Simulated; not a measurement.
**Ligand exchange: C5H10O + BH(NH2)2 → C4H9NO + BH(CH3)(NH2)**

Species: C5H10O (3-methyl-2-butanone) `CC(=O)C(C)C`, singlet; BH(NH2)2, singlet; C4H9NO (isobutyramide) `CC(C)C(N)=O`, singlet; BH(CH3)(NH2), singlet. The partners trade CH3 for NH2: C–CH3 and B–NH2 bonds give way to C–NH2 and B–CH3.

Shapes, held fixed at every level: PBE0-D4/def2-TZVP. Flexible molecules stand in one conformer, not always the lowest. Programs: an electronic-structure code. Electronic energies: no zero-point or thermal term.

Question: Estimate ΔE of this reaction.

Answer: The highest level, CCSD(T)/CBS estimate, gives ΔE = +40.3 kJ/mol; the levels span +28.4 to +40.3. The column of differences is taken from that level and isn't an error. No measured value is set beside it here. The CBS estimate extrapolates MP2 from def2-TZVPP and def2-QZVPP and adds CCSD(T) − MP2 in the triple-zeta set, cores frozen.

```tsv
level	kind	ΔE (kJ/mol)	less CCSD(T)/CBS estimate
HF/def2-TZVPP	Hartree–Fock	+38.3	-2.0
r2SCAN-D4/def2-TZVPP	meta-GGA	+28.4	-11.9
B3LYP-D4/def2-TZVPP	global hybrid	+33.6	-6.7
wB97M-V/def2-TZVPP	range-separated hybrid	+35.2	-5.1
B2PLYP/def2-TZVPP	double hybrid	+34.4	-5.9
MP2/def2-TZVPP	perturbation theory	+38.0	-2.3
CCSD(T)/def2-TZVPP	coupled cluster or CI	+38.4	-1.9
CCSD(T)/CBS estimate	coupled cluster or CI	+40.3	0.0
```

Run times: 23 of the runs behind this (inputs of 8 to 16 atoms) needed 2.5 to 82 s of wall time each (median 7 s), on 2 threads of AMD EPYC 7R13 (where recorded), plus one NVIDIA H100 GPU for 11 of the runs. Some hosts and some GPUs were shared, and the program was a development build.
